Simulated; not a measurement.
# AlCO+ (quintet): inputs that go wrong

3 inputs are run for AlCO+ (quintet) as typed; the log has to tell whether the result can be used and what must change.

Method: the settings change from run to run; program: unnamed code, Gaussian basis.

28 further runs of the same task are left out: 10 for a known fault of the program, 8 that didn't finish, 10 set aside as unsound or not needed.

### Step 1. The system

The geometry is a PBE0/def2-TZVP stationary point (not a proven minimum) of the parent state, kept for this charge and spin.

3 atoms, charge 1, spin multiplicity 5.

Atoms are counted from 1 here; the program's logs count them from 0.

Bond lengths: C1–Al2 1.893 Å, Al2–O3 1.598 Å. Angles: C1–Al2–O3 180.0°.

As a file:

```xyz
3

C     0.0000    0.0000    1.7943
Al    0.0000    0.0000   -0.0983
O     0.0000    0.0000   -1.6960
```

### Step 2. Attempt 1

File in.yaml:

```yaml
crystal:
  periodic: [false, false, false]
  atoms:
    - {symbol: C, position_ang: [0.000000, 0.000000, 1.794300]}
    - {symbol: Al, position_ang: [0.000000, 0.000000, -0.098300]}
    - {symbol: O, position_ang: [0.000000, 0.000000, -1.696000]}
basis:
  gaussian: {orbitals: STO-3G}
total_charge: 1
magnetization: {spin_polarized: false, initial_magnetization: 4}
correlation: {active_space: {window: {electrons: 6, orbitals: 6}, states: [{multiplicity: 5, weights: [1, 1]}], root: 5}}
accuracy: high
```

The run is started by

```console
$ dft run in.yaml --threads 1 --pin off --events-out ev --progress --plain --max-ram 2393MiB
```

Output:

```text
Error: the active space averages no state 5, counted from zero
```

It took 0.03 s on 1 thread of Intel Xeon at 2.50GHz, shared host.

Diagnosis: The run was refused. The root asked for lies beyond the states averaged. Cure: average more states or name a lower root.

### Step 3. Attempt 2

File in.yaml:

```yaml
crystal:
  periodic: [false, false, false]
  atoms:
    - {symbol: C, position_ang: [0.000000, 0.000000, 1.794300]}
    - {symbol: Al, position_ang: [0.000000, 0.000000, -0.098300]}
    - {symbol: O, position_ang: [0.000000, 0.000000, -1.696000]}
basis:
  gaussian: {orbitals: cc-pVDZ}
total_charge: 1
magnetization: {spin_polarized: false, initial_magnetization: 4}
hamiltonian: {xc: r2scan}
correlation: {active_space: {window: {electrons: 6, orbitals: 6}}}
scf: {lower_state_search: light}
```

Same command.

Output:

```text
Error: invalid value for `correlation.active_space`: it starts from restricted Hartree–Fock orbitals; set hamiltonian.xc: hf without magnetization.spin_polarized
```

It took 0.03 s on 1 thread of Intel Xeon at 2.50GHz, shared host.

Diagnosis: The run was refused. An active space is asked on a functional's orbitals. Cure: start from Hartree-Fock.

### Step 4. Attempt 3

File in.yaml:

```yaml
crystal:
  periodic: [false, false, false]
  atoms:
    - {symbol: C, position_ang: [0.000000, 0.000000, 1.794300]}
    - {symbol: Al, position_ang: [0.000000, 0.000000, -0.098300]}
    - {symbol: O, position_ang: [0.000000, 0.000000, -1.696000]}
basis:
  gaussian: {orbitals: STO-3G}
total_charge: 1
magnetization: {spin_polarized: false, initial_magnetization: 4}
correlation: {method: fic_mrcisd_q, electrons: valence, active_space: {window: {electrons: 6, orbitals: 6}, states: [{multiplicity: 5, weights: [1, 1]}], root: 2}}
accuracy: high
```

The command is unchanged.

Output:

```text
Error: the active space averages no state 2, counted from zero
```

Run time: 0.03 s. Hardware: 1 thread of Intel Xeon at 2.50GHz, shared host.

Diagnosis: The run was refused. The root asked for lies beyond the states averaged. Cure: average more states or name a lower root.

### Step 5. How the runs ended

```csv
attempt,level,ended,cause,time
1,"CASSCF(6,6)/STO-3G",refused,the root asked for lies beyond the states averaged,0.03 s
2,"CASSCF(6,6)/cc-pVDZ",refused,an active space is asked on a functional's orbitals,0.03 s
3,"MRCISD+Q(6,6)/STO-3G",refused,the root asked for lies beyond the states averaged,0.03 s
```

3 refused.
